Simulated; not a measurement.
## Relaxing Na₃Al

Method: DFT PBE, scalar-relativistic, plane waves, PAW. Cutoff 420 eV, Γ-centred k mesh, Gaussian smearing, no spin polarisation in the final step.

Na₃Al was placed on the ReO3 structure type (Pm-3m, No. 221), with Al in place of Re, Na in place of O, at a guessed volume.

```
Na Al
1.0
     5.02275    0.00000    0.00000
     0.00000    5.02275    0.00000
     0.00000    0.00000    5.02275
Na Al
3 1
Direct
  0.50000 0.00000 0.00000
  0.00000 0.50000 0.00000
  0.00000 0.00000 0.50000
  0.00000 0.00000 0.00000
```

Cell and atoms relax at zero pressure; the relaxation can't lower the symmetry of the start. After a coarse first stage the cell is made exact in the group found at 0.06 Å.

Formation energies are uncorrected and refer to the elements' standard structures at the same level.

(1) What does it relax into?

(2) What are its volume, energy, density and gap?

Answers

(1) It keeps Pm-3m (No. 221). The result has the ReO3 structure. Conventional cell: a = 6.000 Å. Na is coordinated by 2 Al at 3.00 Å; Al has 6 Na at 3.00 Å.

```cif
data_structure
_symmetry_space_group_name_H-M 'Pm-3m'
_symmetry_Int_Tables_number 221
_cell_length_a 5.9996
_cell_length_b 5.9996
_cell_length_c 5.9996
_cell_angle_alpha 90.000
_cell_angle_beta 90.000
_cell_angle_gamma 90.000
_cell_volume 215.96
loop_
_atom_site_label
_atom_site_type_symbol
_atom_site_symmetry_multiplicity
_atom_site_Wyckoff_symbol
_atom_site_fract_x
_atom_site_fract_y
_atom_site_fract_z
_atom_site_occupancy
Na1 Na 3 d 0.50000 0.00000 0.00000 1
Al1 Al 1 a 0.00000 0.00000 0.00000 1
```

(2) The volume per atom is 53.99 Å³ and the density is 0.74 g/cm³. The energy over the elements is 0.45 eV/atom and the gap on the 8×8×8 mesh is 0 eV (a metal).

The final run used a 8×8×8 mesh on its 4-atom cell and 0.10 eV smearing. For metals, differences of a few meV/atom aren't resolved. A structure relaxed within its symmetry needn't be a true minimum.

Cost: 3 runs of about 0.82 core-minutes in all, on Intel Xeon Platinum 8488C (Sapphire Rapids) (shared hosts).